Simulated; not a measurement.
Input file:

```yaml
crystal:
  periodic: [false, false, false]
  atoms:
    - {symbol: Si, position_ang: [-0.002991, 0.070356, -0.089517]}
    - {symbol: H, position_ang: [-0.002991, -1.222791, -0.834249]}
    - {symbol: H, position_ang: [0.528651, -0.410570, 1.831047]}
    - {symbol: H, position_ang: [-0.442312, -0.327056, 1.497537]}
basis:
  gaussian: {orbitals: cc-pVDZ}
total_charge: 1
magnetization: {spin_polarized: true, initial_magnetization: 2}
correlation: {method: bccd, electrons: all}
```

```sh
$ dft run in.yaml --threads 1 --pin off --events-out ev --progress --plain --max-ram 2393MiB
```

Log:

```
315 factors; integrals over basis functions are off by at most 1.3e-3 eV
mean field evaluation 1: about -7896.7386 eV, gradient 6.8e0 eV
mean field evaluation 2: about -7896.7411 eV, gradient 6.8e0 eV
mean field evaluation 4: about -7897.4701 eV, gradient 8.3e-1 eV
mean field evaluation 8: about -7897.4960 eV, gradient 4.4e-3 eV
mean field evaluation 16: about -7897.4922 eV, gradient 1.8e-1 eV
mean field evaluation 32: about -7894.7284 eV, gradient 6.0e-4 eV
mean field -7897.49604295 eV, -290.2276264635 hartree, gradient 3.3e-6 eV, S^2 2.008966; 1 other end points of the search recorded, 0 dependent functions left out
determinant -7897.49604295 eV, -290.2276264635 hartree, with singles and doubles -7900.45780101 eV, -290.3364690645 hartree
determinant -7894.72836036 eV, -290.1259160041 hartree, with singles and doubles -7897.66272307 eV, -290.2337518449 hartree
reference -7897.49604295 eV, -290.2276264635 hartree; 9, 7 occupied and 24, 26 virtual orbitals, 315 factors
second order -2.27391010 eV of doubles, -0.00000000 eV of singles
cycle   1  -2.96084144 eV  change    9.2e-4 eV  update   3.9e-3
cycle   2  -2.95935518 eV  change    1.5e-3 eV  update   1.2e-3
cycle   3  -2.95904406 eV  change    3.1e-4 eV  update   6.5e-4
cycle   4  -2.95925779 eV  change   -2.1e-4 eV  update   2.7e-4
cycle   5  -2.95933007 eV  change   -7.2e-5 eV  update   8.7e-5
cycle   6  -2.95933672 eV  change   -6.6e-6 eV  update   3.4e-5
cycle   7  -2.95934868 eV  change   -1.2e-5 eV  update   1.4e-5
Total energy: -7900.45539163 eV, -290.3363805215 hartree
```

Ran on 1 thread of AMD EPYC 7B13, shared host: 1.1 s wall, 0.12 GiB peak host memory.
